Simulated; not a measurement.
InS (Pnnm, No. 58) was calculated with PBEsol+SOC (plane waves, PAW).

Input file:

Input:
```yaml
crystal:
  lattice:
    - [4.443, 0.0, 0.0]
    - [0.0, 10.642, 0.0]
    - [0.0, 0.0, 3.94]
  atoms:
    - { symbol: In, position: [0.125, 0.121, 0.0] }
    - { symbol: In, position: [0.875, 0.879, 0.0] }
    - { symbol: In, position: [0.625, 0.379, 0.5] }
    - { symbol: In, position: [0.375, 0.621, 0.5] }
    - { symbol: S, position: [0.995, 0.355, 0.0] }
    - { symbol: S, position: [0.005, 0.645, 0.0] }
    - { symbol: S, position: [0.495, 0.145, 0.5] }
    - { symbol: S, position: [0.505, 0.855, 0.5] }
basis:
  ecutwfc: 520
  ecutrho_ratio: 4
  xc_grid: 2
kpoints:
  mp_grid: { grid: [8, 4, 8] }
  band_path:
    path:
      - [0.0, 0.0, 0.0]
      - [0.083333, 0.0, 0.0]
      - [0.166667, 0.0, 0.0]
      - [0.25, 0.0, 0.0]
      - [0.333333, 0.0, 0.0]
      - [0.416667, 0.0, 0.0]
      - [0.5, 0.0, 0.0]
      - [0.5, 0.25, 0.0]
      - [0.5, 0.5, 0.0]
      - [0.416667, 0.5, 0.0]
      - [0.333333, 0.5, 0.0]
      - [0.25, 0.5, 0.0]
      - [0.166667, 0.5, 0.0]
      - [0.083333, 0.5, 0.0]
      - [0.0, 0.5, 0.0]
      - [0.0, 0.25, 0.0]
      - [0.0, 0.0, 0.071429]
      - [0.0, 0.0, 0.142857]
      - [0.0, 0.0, 0.214286]
      - [0.0, 0.0, 0.285714]
      - [0.0, 0.0, 0.357143]
      - [0.0, 0.0, 0.428571]
      - [0.0, 0.0, 0.5]
      - [0.083333, 0.0, 0.5]
      - [0.166667, 0.0, 0.5]
      - [0.25, 0.0, 0.5]
      - [0.333333, 0.0, 0.5]
      - [0.416667, 0.0, 0.5]
      - [0.5, 0.0, 0.5]
      - [0.5, 0.25, 0.5]
      - [0.5, 0.5, 0.5]
      - [0.416667, 0.5, 0.5]
      - [0.333333, 0.5, 0.5]
      - [0.25, 0.5, 0.5]
      - [0.166667, 0.5, 0.5]
      - [0.083333, 0.5, 0.5]
      - [0.0, 0.5, 0.5]
      - [0.0, 0.25, 0.5]
      - [0.5, 0.0, 0.071429]
      - [0.5, 0.0, 0.142857]
      - [0.5, 0.0, 0.214286]
      - [0.5, 0.0, 0.285714]
      - [0.5, 0.0, 0.357143]
      - [0.5, 0.0, 0.428571]
      - [0.0, 0.5, 0.071429]
      - [0.0, 0.5, 0.142857]
      - [0.0, 0.5, 0.214286]
      - [0.0, 0.5, 0.285714]
      - [0.0, 0.5, 0.357143]
      - [0.0, 0.5, 0.428571]
      - [0.5, 0.5, 0.071429]
      - [0.5, 0.5, 0.142857]
      - [0.5, 0.5, 0.214286]
      - [0.5, 0.5, 0.285714]
      - [0.5, 0.5, 0.357143]
      - [0.5, 0.5, 0.428571]
    npoints: 1
hamiltonian:
  xc: pbesol
  dispersion: none
  pseudopotentials: { kind: paw }
scf:
  occupations: { method: fermi_dirac, width: 0.01 }
  convergence: { dr2_threshold: 0.0000000008 }
output:
  forces: true
  stress: true
  eigenvalues: true
  write_bands: true
magnetization:
  noncollinear: true
  spin_orbit: true
```

The run printed, among other lines:

```
Crystal: 8 atoms, lattice volume = 186.293 Å³
Basis set: ecut = 520 eV, 5025 PW (Γ), exchange–correlation on 72×160×60 points (8 copies of the dense FFT grid, shifted against one another)
Bands: 92, of which v1, the nominal top of the filled ones, is band 76 counted from 1 (75 counted from 0)
Symmetry: 8 space group operations + 8 with time reversal
k-points: 75 of 256
Initial density: superposition of atomic densities (chi_scale 0.1, normalization cell, long waves kept (reshape's long-wave potential 0.01 eV rms))
Functional: x = pbesol(κ = 0.804, μ = 0.12345679012345678), c = pbesol(β = 0.046)
spin=Noncollinear: Resta preconditioning applied to the charge; magnetization (m_x, m_y, m_z) channels mix plain (no charge-response kernel on spin).
SCF 1 converged in 10 iterations: F = -25652.950064 eV  dr2 = 5.80e-11
SCF converged after 10 iterations
Free energy (F): -25652.950064 eV
Internal energy: -25652.950064 eV  (E = F + TS)
E sigma→0 (E₀):  -25652.950064 eV
Fermi energy:    8.057747 eV
--- Stress (GPa, compression-positive) ---
       -0.854261       0.000000       0.000000
        0.000000      -1.980313       0.000000
        0.000000       0.000000      -0.436663
  P = ⅓ Tr σ = -1.0904 GPa (-10.904 kbar)
```

The PAW data were made under PBE.

Note: cell and atoms aren't relaxed at this level (pressure -1.1 GPa).

The program is a code for electronic structure.
